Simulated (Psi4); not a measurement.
# U-wB97X/def2-TZVPP run of CH3O (hydroxymethyl radical), part 2 of 2

Psi4 1.11. The steps go on from the part before.

**3. The quartet, same level**

Contents of run.py:

```python
import psi4

psi4.set_memory('1600 MB')
psi4.set_num_threads(1)
psi4.core.set_output_file('ch3o.out', False)

molecule = psi4.geometry("""
0 4
C     -0.61831839    -0.59261811     0.03817247
O      0.50909222     1.70207632     0.22714508
H     -2.59875137    -0.50361201    -0.44635331
H      0.51835188    -2.22912094    -0.43463701
H      2.28373402     1.48400193     0.53743811
units bohr
symmetry c1
""")

options = {'basis': 'def2-TZVPP', 'reference': 'uks', 'puream': True, 'e_convergence': 1e-09, 'd_convergence': 1e-08, 'scf_type': 'pk', 'dft_radial_points': 99, 'dft_spherical_points': 590, 'maxiter': 200}
psi4.set_options(options)

result = psi4.gradient('wb97x')
print('gradient / Eh bohr^-1')
print(result.np.round(6))
for k, v in sorted(psi4.core.scalar_variables().items()):
    print(f'{k:45s} {v:18.10f}')
```

Run with:

```console
$ python run.py
```

ch3o.out:

```text
gradient() will perform analytic gradient computation.

   => Loading Basis Set <=

    Name: DEF2-TZVPP
    Role: ORBITAL
    Keyword: BASIS

         ---------------------------------------------------------
                                   SCF
                              UKS Reference
                        1 Threads,   1525 MiB Core
         ---------------------------------------------------------

  ==> Geometry <==

    Molecular point group: c1
    Full point group: C1

    Geometry (in Bohr), charge = 0, multiplicity = 4:

       Center              X                  Y                   Z               Mass
    ------------   -----------------  -----------------  -----------------  -----------------
         C           -0.648235853483    -1.200471898878    -0.082562207654    12.000000000000
         O            0.479174756517     1.094222531122     0.106410402346    15.994914619570
         H           -2.628668833483    -1.111465798878    -0.567087987654     1.007825032230
         H            0.488434416517    -2.836974728878    -0.555371687654     1.007825032230
         H            2.253816556517     0.876148141122     0.416703432346     1.007825032230

  Running in c1 symmetry.

  Rotational constants: A =      6.46766  B =      1.00896  C =      0.88011 [cm^-1]
  Rotational constants: A = 193895.42254  B =  30247.89741  C =  26385.00747 [MHz]
  Nuclear repulsion =   35.444448540295475

  Charge       = 0
  Multiplicity = 4
  Electrons    = 17
  Nalpha       = 10
  Nbeta        = 7

  ==> Algorithm <==

  SCF Algorithm Type is PK.
  DIIS enabled.
  MOM disabled.
  Fractional occupation disabled.
  Guess Type is SAD.
  Energy threshold   = 1.00e-09
  Density threshold  = 1.00e-08
  Integral threshold = 1.00e-12

  ==> Primary Basis <==

  Basis Set: DEF2-TZVPP
    Blend: DEF2-TZVPP
    Number of shells: 40
    Number of basis functions: 104
    Number of Cartesian functions: 117
    Spherical Harmonics?: true
    Max angular momentum: 3

  ==> DFT Potential <==

   => LibXC <=

    Version 7.1.2

   => Composite Functional: WB97X <=

    wB97X Hyb-GGA Exchange-Correlation Functional

    Deriv               =              1
    GGA                 =           TRUE
    Meta                =          FALSE

    Exchange Hybrid     =           TRUE
    MP2 Hybrid          =          FALSE

   => Exchange-Correlation Functionals <=

    1.0000   wB97X range-separated functional

   => Exact (HF) Exchange <=

    0.8423            HF,LR [omega = 0.3000]
    0.1577               HF

   => LibXC Density Thresholds  <==

    XC_HYB_GGA_XC_WB97X:  1.00E-14

   => Molecular Quadrature <=

    Radial Scheme          =       TREUTLER
    Pruning Scheme         =           NONE
    Nuclear Scheme         =       TREUTLER

    Blocking Scheme        =         OCTREE
    BS radius alpha        =              1
    Pruning alpha          =              1
    Radial Points          =             99
    Spherical Points       =            590
    Total Points           =         281247
    Total Blocks           =           2079
    Max Points             =            256
    Max Functions          =            104
    Weights Tolerance      =       1.00E-15

  ==> Integral Setup <==

  Using in-core PK algorithm.
   Calculation information:
      Number of atoms:                   5
      Number of AO shells:              40
      Number of primitives:             64
      Number of atomic orbitals:       117
      Number of basis functions:       104

      Integral cutoff                 1.00e-12
      Number of threads:                 1

  Performing in-core PK
  Using 44725590 doubles for integral storage.
  We computed 334613 shell quartets total.
  Whereas there are 336610 unique shell quartets.

  Computing range-separated integrals for PK
  We computed 334613 wK shell quartets total.
  Whereas there are 336610 wK unique shell quartets.

  ==> DiskJK: Disk-Based J/K Matrices <==

    J tasked:                  Yes
    K tasked:                  Yes
    wK tasked:                 Yes
    Omega:               3.000E-01
    Memory [MiB]:              892
    Schwarz Cutoff:          1E-12

  Cached 25.0% of DFT collocation blocks in 0.190 [GiB].

  Minimum eigenvalue in the overlap matrix is 5.9715571072E-04.
  Reciprocal condition number of the overlap matrix is 9.1277794906E-05.
    Using symmetric orthogonalization.

  ==> Pre-Iterations <==

  SCF Guess: Superposition of Atomic Densities via on-the-fly atomic UHF (no occupation information).

   -------------------------
    Irrep   Nso     Nmo
   -------------------------
     A        104     104
   -------------------------
    Total     104     104
   -------------------------

  ==> Iterations <==

                        Total Energy        Delta E     RMS |[F,P]|

   @UKS iter SAD:  -114.46482590532659   -1.14465e+02   0.00000e+00
   @UKS iter   1:  -114.66967426746005   -2.04848e-01   3.27493e-03 ADIIS/DIIS
   @UKS iter   2:  -114.69550345802234   -2.58292e-02   3.02551e-03 ADIIS/DIIS
   @UKS iter   3:  -114.72843633488671   -3.29329e-02   7.53728e-04 ADIIS/DIIS
   @UKS iter   4:  -114.73302363008311   -4.58730e-03   3.89193e-04 ADIIS/DIIS
   @UKS iter   5:  -114.73631606860195   -3.29244e-03   2.03716e-04 ADIIS/DIIS
   @UKS iter   6:  -114.73872009377328   -2.40403e-03   1.55460e-04 ADIIS/DIIS
   @UKS iter   7:  -114.74098609540590   -2.26600e-03   1.24100e-04 ADIIS/DIIS
   @UKS iter   8:  -114.74233964530541   -1.35355e-03   1.11666e-04 ADIIS/DIIS
   @UKS iter   9:  -114.74457650665032   -2.23686e-03   9.44247e-05 DIIS
   @UKS iter  10:  -114.74592808845145   -1.35158e-03   7.64043e-05 DIIS
   @UKS iter  11:  -114.74740915312381   -1.48106e-03   6.91085e-05 DIIS
   @UKS iter  12:  -114.74730126533677    1.07888e-04   4.19504e-05 DIIS
   @UKS iter  13:  -114.74774908419876   -4.47819e-04   7.89569e-05 DIIS
   @UKS iter  14:  -114.74776839015522   -1.93060e-05   5.45112e-05 DIIS
   @UKS iter  15:  -114.74778452997069   -1.61398e-05   3.27517e-05 DIIS
   @UKS iter  16:  -114.74779112478757   -6.59482e-06   7.91825e-06 DIIS
   @UKS iter  17:  -114.74779140705243   -2.82265e-07   7.28813e-06 DIIS
   @UKS iter  18:  -114.74779174725050   -3.40198e-07   8.76462e-07 DIIS
   @UKS iter  19:  -114.74779176292301   -1.56725e-08   2.12206e-07 DIIS
   @UKS iter  20:  -114.74779176446310   -1.54009e-09   7.70343e-08 DIIS
   @UKS iter  21:  -114.74779176469575   -2.32646e-10   3.58035e-08 DIIS
   @UKS iter  22:  -114.74779176475630   -6.05525e-11   1.51499e-08 DIIS
   @UKS iter  23:  -114.74779176476900   -1.27045e-11   4.56270e-09 DIIS
  Energy and wave function converged.

  ==> Post-Iterations <==

   Electrons on quadrature grid:
      Nalpha   =    9.9999999507 ; deviation = -4.928e-08
      Nbeta    =    7.0000000008 ; deviation = 7.522e-10
      Ntotal   =   16.9999999515 ; deviation = -4.853e-08

   @Spin Contamination Metric:   6.398286813E-03
   @S^2 Expected:                3.750000000E+00
   @S^2 Observed:                3.756398287E+00
   @S   Expected:                1.500000000E+00
   @S   Observed:                1.500000000E+00

    Orbital Energies [Eh]
    ---------------------

    Alpha Occupied:

       1A    -19.395816     2A    -10.377998     3A     -1.342246
       4A     -0.898328     5A     -0.763569     6A     -0.690416
       7A     -0.670279     8A     -0.575480     9A     -0.378937
      10A     -0.140729

    Alpha Virtual:

      11A      0.129778    12A      0.164950    13A      0.196492
      14A      0.267514    15A      0.270355    16A      0.312931
      17A      0.352921    18A      0.421700    19A      0.489050
      20A      0.494397    21A      0.503197    22A      0.525618
      23A      0.568385    24A      0.633001    25A      0.739143
      26A      0.753483    27A      0.799928    28A      0.877954
      29A      0.929649    30A      0.967338    31A      0.992660
      32A      1.079045    33A      1.154825    34A      1.232312
      35A      1.283910    36A      1.333142    37A      1.429323
      38A      1.466603    39A      1.489955    40A      1.542069
      41A      1.619032    42A      1.765224    43A      1.820454
      44A      1.847786    45A      1.901938    46A      2.004468
      47A      2.098870    48A      2.427802    49A      2.488588
      50A      2.506348    51A      2.652519    52A      2.724893
      53A      2.764187    54A      2.802457    55A      2.866025
      56A      2.922054    57A      2.951510    58A      2.995869
      59A      3.011593    60A      3.132222    61A      3.188882
      62A      3.232490    63A      3.361191    64A      3.397826
      65A      3.453073    66A      3.473670    67A      3.537697
      68A      3.613153    69A      3.645761    70A      3.765284
      71A      3.786335    72A      3.882055    73A      3.918927
      74A      3.955502    75A      3.997436    76A      4.066515
      77A      4.128449    78A      4.185907    79A      4.283539
      80A      4.440926    81A      4.497516    82A      4.650761
      83A      4.784567    84A      4.897010    85A      4.909660
      86A      4.938492    87A      5.007651    88A      5.187767
      89A      5.383944    90A      5.402222    91A      5.557522
      92A      5.724356    93A      5.893538    94A      6.149796
      95A      6.373815    96A      6.559643    97A      6.612281
      98A      6.670581    99A      6.778389   100A      6.938037
     101A      7.306742   102A      7.438009   103A     23.158641
     104A     43.577273

    Beta Occupied:

       1A    -19.372010     2A    -10.367580     3A     -1.260235
       4A     -0.840737     5A     -0.703999     6A     -0.639682
       7A     -0.553331

    Beta Virtual:

       8A     -0.226300     9A      0.005439    10A      0.127179
      11A      0.152412    12A      0.185568    13A      0.258198
      14A      0.268647    15A      0.305578    16A      0.339073
      17A      0.386342    18A      0.461722    19A      0.505017
      20A      0.517728    21A      0.539603    22A      0.550299
      23A      0.645753    24A      0.721752    25A      0.746161
      26A      0.777561    27A      0.812394    28A      0.890348
      29A      0.939182    30A      0.980797    31A      1.007906
      32A      1.092197    33A      1.161106    34A      1.250245
      35A      1.296653    36A      1.350165    37A      1.443677
      38A      1.500528    39A      1.530145    40A      1.560409
      41A      1.638475    42A      1.780611    43A      1.861129
      44A      1.886600    45A      1.934679    46A      2.027224
      47A      2.120307    48A      2.461685    49A      2.515212
      50A      2.572112    51A      2.659994    52A      2.765661
      53A      2.801445    54A      2.833920    55A      2.914722
      56A      2.940258    57A      3.003704    58A      3.054346
      59A      3.059882    60A      3.150141    61A      3.225370
      62A      3.265401    63A      3.403226    64A      3.421095
      65A      3.476478    66A      3.499634    67A      3.566143
      68A      3.642913    69A      3.672737    70A      3.788051
      71A      3.811213    72A      3.901239    73A      3.934054
      74A      3.970767    75A      4.009926    76A      4.088004
      77A      4.156185    78A      4.213063    79A      4.312585
      80A      4.462218    81A      4.529628    82A      4.676837
      83A      4.821943    84A      4.927691    85A      4.934957
      86A      4.970476    87A      5.036281    88A      5.211391
      89A      5.416332    90A      5.428533    91A      5.614589
      92A      5.786689    93A      5.949598    94A      6.192297
      95A      6.478668    96A      6.634391    97A      6.702541
      98A      6.745440    99A      6.825299   100A      6.976532
     101A      7.352023   102A      7.474372   103A     23.182169
     104A     43.610979

    Final Occupation by Irrep:
              A
    DOCC [     7 ]
    SOCC [     3 ]
    NA   [    10 ]
    NB   [     7 ]

  @UKS Final Energy:  -114.74779176476900

   => Energetics <=

    Nuclear Repulsion Energy =             35.4444485402954754
    One-Electron Energy =                -224.4595667908177177
    Two-Electron Energy =                  84.7323749243215190
    DFT Exchange-Correlation Energy =     -10.4650484385682727
    Empirical Dispersion Energy =           0.0000000000000000
    VV10 Nonlocal Energy =                  0.0000000000000000
    Total Energy =                       -114.7477917647690049

  UHF NO Occupations:
  HONO-2 :    8  A 1.0000000
  HONO-1 :    9  A 1.0000000
  HONO-0 :   10  A 1.0000000
  LUNO+0 :   11  A 0.0012892
  LUNO+1 :   12  A 0.0007492
  LUNO+2 :   13  A 0.0005578
  LUNO+3 :   14  A 0.0004580

Computation Completed

Properties will be evaluated at   0.000000,   0.000000,   0.000000 [a0]

Properties computed using the SCF density matrix

 Multipole Moments:

 ------------------------------------------------------------------------------------
     Multipole            Electronic (a.u.)      Nuclear  (a.u.)        Total (a.u.)
 ------------------------------------------------------------------------------------

 L = 1.  Multiply by 2.5417464519 to convert [e a0] to [Debye]
 Dipole X            :         -1.4818324            0.0575651           -1.4242673
 Dipole Y            :          0.9631724           -1.5213435           -0.5581711
 Dipole Z            :          0.0337005           -0.3498463           -0.3161457
 Magnitude           :                                                    1.5620629

 ------------------------------------------------------------------------------------

	total time  =         58 seconds =       0.97 minutes

         ------------------------------------------------------------
                                   SCF GRAD
         ------------------------------------------------------------

  ==> Geometry <==

    Molecular point group: c1
    Full point group: C1

    Geometry (in Bohr), charge = 0, multiplicity = 4:

       Center              X                  Y                   Z               Mass
    ------------   -----------------  -----------------  -----------------  -----------------
         C           -0.648235853483    -1.200471898878    -0.082562207654    12.000000000000
         O            0.479174756517     1.094222531122     0.106410402346    15.994914619570
         H           -2.628668833483    -1.111465798878    -0.567087987654     1.007825032230
         H            0.488434416517    -2.836974728878    -0.555371687654     1.007825032230
         H            2.253816556517     0.876148141122     0.416703432346     1.007825032230

  Nuclear repulsion =   35.444448540295475

  ==> Basis Set <==

  Basis Set: DEF2-TZVPP
    Blend: DEF2-TZVPP
    Number of shells: 40
    Number of basis functions: 104
    Number of Cartesian functions: 117
    Spherical Harmonics?: true
    Max angular momentum: 3

  ==> DirectJKGrad: Integral-Direct SCF Gradients <==

    Gradient:                    1
    J tasked:                  Yes
    K tasked:                  Yes
    wK tasked:                 Yes
    Omega:               3.000E-01
    Integrals threads:           1
    Schwarz Cutoff:          1E-12

  ==> DFT Potential <==

   => LibXC <=

    Version 7.1.2

   => Composite Functional: WB97X <=

    wB97X Hyb-GGA Exchange-Correlation Functional

    Deriv               =              1
    GGA                 =           TRUE
    Meta                =          FALSE

    Exchange Hybrid     =           TRUE
    MP2 Hybrid          =          FALSE

   => Exchange-Correlation Functionals <=

    1.0000   wB97X range-separated functional

   => Exact (HF) Exchange <=

    0.8423            HF,LR [omega = 0.3000]
    0.1577               HF

   => LibXC Density Thresholds  <==

    XC_HYB_GGA_XC_WB97X:  1.00E-14

   => Molecular Quadrature <=

    Radial Scheme          =       TREUTLER
    Pruning Scheme         =           NONE
    Nuclear Scheme         =       TREUTLER

    Blocking Scheme        =         OCTREE
    BS radius alpha        =              1
    Pruning alpha          =              1
    Radial Points          =             99
    Spherical Points       =            590
    Total Points           =         281247
    Total Blocks           =           2079
    Max Points             =            256
    Max Functions          =            104
    Weights Tolerance      =       1.00E-15

  -Total Gradient:
     Atom            X                  Y                   Z
    ------   -----------------  -----------------  -----------------
       1        0.058689531689     0.045109665702    -0.009429086575
       2        0.096965823382    -0.047282778069     0.057150695299
       3        0.004718360540     0.005613791951    -0.010417221726
       4       -0.013489853429    -0.008148647405     0.015655011195
       5       -0.146882098960     0.004711347486    -0.052987151077

	total time  =         13 seconds =       0.22 minutes
```

On the terminal:

```text
gradient / Eh bohr^-1
[[ 0.05869   0.04511  -0.009429]
 [ 0.096966 -0.047283  0.057151]
 [ 0.004718  0.005614 -0.010417]
 [-0.01349  -0.008149  0.015655]
 [-0.146882  0.004711 -0.052987]]
CURRENT ENERGY                                   -114.7477917648
CURRENT REFERENCE ENERGY                         -114.7477917648
DD SOLVATION ENERGY                                 0.0000000000
DFT FUNCTIONAL TOTAL ENERGY                      -114.7477917648
DFT TOTAL ENERGY                                 -114.7477917648
DFT VV10 ENERGY                                     0.0000000000
DFT XC ENERGY                                     -10.4650484386
GRID ELECTRONS ALPHA                                9.9999999507
GRID ELECTRONS BETA                                 7.0000000008
GRID ELECTRONS TOTAL                               16.9999999515
NUCLEAR REPULSION ENERGY                           35.4444485403
ONE-ELECTRON ENERGY                              -224.4595667908
PCM POLARIZATION ENERGY                             0.0000000000
PE ENERGY                                           0.0000000000
SCF ITERATION ENERGY                             -114.7477917648
SCF ITERATIONS                                     23.0000000000
SCF TOTAL ENERGY                                 -114.7477917648
TWO-ELECTRON ENERGY                                84.7323749243
XC GRID RADIAL POINTS                              99.0000000000
XC GRID SPHERICAL POINTS                          590.0000000000
XC GRID TOTAL POINTS                           281247.0000000000
```

Run time: 74 s. Hardware: 1 thread of AMD EPYC 7R43 (Zen 3), shared host; peak memory 0.75 GiB.

**4. Outcome**

This closing draws on all 2 parts.

Level: U-wB97X/def2-TZVPP.

| quantity | value |
| --- | --- |
| doublet: total energy | -115.07898 Eh |
| doublet: dipole moment | 1.52 D |
| doublet: HOMO energy (highest over α and β) | -7.59 eV |
| doublet: LUMO energy (lowest over α and β) | 1.53 eV |
| doublet: ⟨S²⟩ | 0.755 |
| doublet: largest force on an atom | 0.262 eV/Å |
| quartet: total energy | -114.74779 Eh |
| quartet: dipole moment | 3.97 D |
| quartet: HOMO energy (highest over α and β) | -3.83 eV |
| quartet: ⟨S²⟩ | 3.756 |
| quartet: largest force on an atom | 8.033 eV/Å |
| vertical energy of the quartet above the doublet | 9.012 eV |

What this shows: At this shape the quartet lies 9.01 eV (208 kcal/mol) above the doublet. The largest force (doublet) is 0.26 eV/Å: the shape isn't a stationary point for this species at this level.
